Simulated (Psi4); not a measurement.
# C4H10S (diethyl sulfide) at B3LYP/6-31G(d) (spherical functions)

Aim: the energy change on altering one bond length of C4H10S (diethyl sulfide) at B3LYP/6-31G* (spherical functions), from 2 runs. 

Program for the calculation: Psi4 1.11.

2 further runs of the same task are left out: 2 set aside as unsound or not needed.

### 1 The system as given

The species is C4H10S (15 atoms), meant as a singlet with charge 0. As SMILES, `CCSCC`. The coordinates come from a PBE0-D4/def2-TZVP relaxation. This is one conformer, not always the lowest.

Bond lengths: C1–C2 1.515 Å, C2–S3 1.806 Å, S3–C4 1.806 Å, C4–C5 1.515 Å, C1–H6 1.092 Å, C1–H7 1.094 Å, C1–H8 1.092 Å, C2–H9 1.093 Å, C2–H10 1.093 Å, C4–H11 1.093 Å, C4–H12 1.093 Å, C5–H13 1.092 Å, C5–H14 1.092 Å, C5–H15 1.094 Å. Some angles: C1–C2–S3 114.8°, C2–S3–C4 102.2°, S3–C4–C5 114.8°, C1–C2–H9 110.6°, C1–C2–H10 111.2°, S3–C2–H9 103.6°, S3–C2–H10 109.5°, C2–C1–H6 110.9°, C2–C1–H7 110.4°, C2–C1–H8 111.6°.

### 2 A single-point energy at B3LYP/6-31G(d) (spherical functions)

File input.dat:

```
memory 1600 mb

molecule {
  C     -3.72937451     0.14588686    -0.42556632
  C     -1.71832797    -1.47606508    -1.66088029
  S      0.44370769    -2.97990913     0.51003708
  C      1.97778736    -0.30254515     1.96890565
  C      3.49996176     1.33414664     0.17876809
  H     -4.80557353    -0.94354025     0.95657936
  H     -5.03952163     0.87853368    -1.84645140
  H     -2.90488700     1.76916160     0.54688674
  H     -2.58079897    -3.06211221    -2.66432486
  H     -0.65044373    -0.40232269    -3.06513577
  H      0.58033489     0.81598374     2.99937331
  H      3.20724318    -1.16161465     3.38922380
  H      4.90931950     0.21127138    -0.82543237
  H      2.29488341     2.24688436    -1.22662123
  H      4.47468249     2.83024282     1.22000719
  units au
  symmetry c1
}

set basis 6-31G*
set reference rks
set puream true
set e_convergence 1e-09
set d_convergence 1e-08
set scf_type pk
set dft_radial_points 99
set dft_spherical_points 590

energy_value, wavefunction = energy("b3lyp", return_wfn=True)
oeprop(wavefunction, "DIPOLE", "QUADRUPOLE", "WIBERG_LOWDIN_INDICES", title="B3LYP")
```

The run is started by

```bash
$ psi4 input.dat output.dat -n 1
```

output.dat, shortened:

```text
[...]
  Running in c1 symmetry.
[...]
  Nuclear repulsion =  240.363205614382622
[...]
  Multiplicity = 1
[...]
  Nalpha       = 25
  Nbeta        = 25
[...]
    Number of basis functions: 94
[...]
   @RKS iter   1:  -556.22291800393066   -2.44566e-01   9.26357e-03 ADIIS/DIIS
[...]
   @RKS iter  11:  -556.63533858008145   -2.16005e-12   6.90572e-09 DIIS
[...]
    Orbital Energies [Eh]
    ---------------------
    Doubly Occupied:
       1A    -88.839225     2A    -10.200960     3A    -10.200925
       4A    -10.172597     5A    -10.172587     6A     -7.916070
       7A     -5.880521     8A     -5.876582     9A     -5.869849
      10A     -0.815753    11A     -0.762768    12A     -0.689518
      13A     -0.631045    14A     -0.562040    15A     -0.471713
      16A     -0.460466    17A     -0.421575    18A     -0.416216
      19A     -0.398095    20A     -0.380866    21A     -0.365360
      22A     -0.355563    23A     -0.331922    24A     -0.294650
      25A     -0.213924
[...]
  @RKS Final Energy:  -556.63533858008145
   => Energetics <=
    Nuclear Repulsion Energy =            240.3632056143826219
    One-Electron Energy =               -1239.0257465022832548
    Two-Electron Energy =                 483.3866190775285645
    DFT Exchange-Correlation Energy =     -41.3594167697094264
    Empirical Dispersion Energy =           0.0000000000000000
    VV10 Nonlocal Energy =                  0.0000000000000000
    Total Energy =                       -556.6353385800814522
[...]
 Multipole Moments:
 ------------------------------------------------------------------------------------
     Multipole            Electronic (a.u.)      Nuclear  (a.u.)        Total (a.u.)
 ------------------------------------------------------------------------------------
 L = 1.  Multiply by 2.5417464519 to convert [e a0] to [Debye]
 Dipole X            :          0.9231078           -1.0241502           -0.1010424
 Dipole Y            :         -6.1487938            6.8213404            0.6725466
 Dipole Z            :          1.0469706           -1.1615518           -0.1145812
 Magnitude           :                                                    0.6896791
 L = 2.  Multiply by 1.3450342976 to convert [e a0^2] to [Debye ang]
 Quadrupole XX       :       -353.3320225          324.4154754          -28.9165471
 Quadrupole XY       :        -39.3658862           40.0858018            0.7199156
[...]
```

Wall time 41 s (1 thread of Intel Xeon at 2.70GHz, shared host); peak memory 0.87 GiB.

### 3 The distorted shape: energy and forces at B3LYP/6-31G(d) (spherical functions)

File job.dat:

```
memory 1600 MB

molecule {
  C     -4.33274516     0.63251779    -0.05493812
  C     -1.71832797    -1.47606508    -1.66088029
  S      0.44370769    -2.97990913     0.51003708
  C      1.97778736    -0.30254515     1.96890565
  C      3.49996176     1.33414664     0.17876809
  H     -5.40894419    -0.45690932     1.32720757
  H     -5.64289228     1.36516461    -1.47582319
  H     -3.50825765     2.25579253     0.91751495
  H     -2.58079897    -3.06211221    -2.66432486
  H     -0.65044373    -0.40232269    -3.06513577
  H      0.58033489     0.81598374     2.99937331
  H      3.20724318    -1.16161465     3.38922380
  H      4.90931950     0.21127138    -0.82543237
  H      2.29488341     2.24688436    -1.22662123
  H      4.47468249     2.83024282     1.22000719
  units bohr
  symmetry c1
  no_reorient
  no_com
}

set {
  basis                6-31G*
  reference            rks
  puream               true
  e_convergence        1e-09
  d_convergence        1e-08
  scf_type             pk
  dft_radial_points    99
  dft_spherical_points 590
}

result, w = gradient("b3lyp", return_wfn=True)
oeprop(w, "DIPOLE", "LOWDIN_CHARGES", "MAYER_INDICES", title="B3LYP")
print_variables()
```

The run is started by

```bash
$ psi4 -n 1 job.dat job.out
```

job.out, shortened:

```text
[...]
  Running in c1 symmetry.
[...]
  Nuclear repulsion =  231.644771618909402
[...]
  Multiplicity = 1
[...]
  Nalpha       = 25
  Nbeta        = 25
[...]
    Number of basis functions: 94
[...]
   @RKS iter   1:  -556.21661531602172   -5.96474e-01   8.72393e-03 DIIS/ADIIS
[...]
   @RKS iter  12:  -556.58663877483093   -8.07177e-12   3.63723e-09 DIIS
[...]
  @RKS Final Energy:  -556.58663877483093
   => Energetics <=
    Nuclear Repulsion Energy =            231.6447716189094024
    One-Electron Energy =               -1221.6371028748503704
    Two-Electron Energy =                 474.6600808614737730
    DFT Exchange-Correlation Energy =     -41.2543883803638067
    Empirical Dispersion Energy =           0.0000000000000000
    VV10 Nonlocal Energy =                  0.0000000000000000
    Total Energy =                       -556.5866387748309307
[...]
  -Total Gradient:
     Atom            X                  Y                   Z
    ------   -----------------  -----------------  -----------------
       1       -0.036844878536     0.029639270171     0.027021105287
       2        0.039046430450    -0.029982599009    -0.027198393948
       3        0.008360525435     0.006003228505     0.000260328471
       4       -0.002878208661    -0.002362323380    -0.006922746343
       5       -0.002747489798    -0.003322441440     0.002560273847
       6       -0.005553803073     0.008248878843     0.002260771511
       7       -0.004392138791     0.004647410631     0.005910496722
       8       -0.008967889928     0.002985449467     0.002466786218
       9        0.009653526159    -0.004112615755    -0.002699192431
      10        0.006636468780    -0.008709233733    -0.003063186077
      11        0.001842614183    -0.000892346344    -0.000341821156
      12       -0.001867765302    -0.000089704118    -0.001661917636
[...]
```

Wall time 53 s (1 thread of Intel Xeon at 2.70GHz, shared host); peak memory 0.86 GiB.

### 4 What came out

Level: B3LYP/6-31G* (spherical functions).

| quantity | value |
| --- | --- |
| first shape: total energy | -556.63534 Eh |
| first shape: dipole moment | 1.75 D |
| first shape: HOMO energy | -5.82 eV |
| first shape: LUMO energy | 1.52 eV |
| first shape: HOMO–LUMO gap | 7.34 eV |
| distorted shape: total energy | -556.58664 Eh |
| distorted shape: dipole moment | 1.65 D |
| distorted shape: HOMO energy | -5.78 eV |
| distorted shape: LUMO energy | 0.80 eV |
| distorted shape: HOMO–LUMO gap | 6.58 eV |
| distorted shape: largest force on an atom | 2.892 eV/Å |
| energy change with the C1–C2 bond stretched from 1.515 to 1.970 Å | 1.325 eV |

With the C1–C2 bond stretched from 1.515 to 1.970 Å the energy rises by 1.33 eV (128 kJ/mol). The first shape isn't relaxed at this level, so the change isn't measured from a minimum.
